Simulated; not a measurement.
**How the smallest direct gap on the k points sampled of K3Sb (Fm-3m, No. 225; structure not from a measured cell) moves with the method**

No measured value is used here.

```
level (code)           value (eV)
--------------------  -----------
LDA                  [?]
PBE+SOC             0.75
PBEsol              0.82
r²SCAN+SOC          1.30
G0W0@PBEsol  1.38 ± 0.05
```

**Question.** What belongs in the gaps?

**Answer.** 
- LDA, value (eV): 0.69

Computed values are for a static lattice. Levels without +SOC have no spin–orbit coupling; where heavier elements are present it shifts gaps, mostly down, and can invert bands.  A ± on a computed value is a rough bar: the spread of its extrapolation, a floor set from checks against published values, or a statistical error. Values are at the PBEsol cell; G0W0@PBEsol is at a slightly larger fixed cell, where PBEsol itself gives 0.74 eV, so part of its distance from the other rows comes from the cell. Cutoffs differ between the levels. The program's density-functional and Hartree–Fock values are scalar-relativistic unless marked +SOC, with PAW data made under PBE.
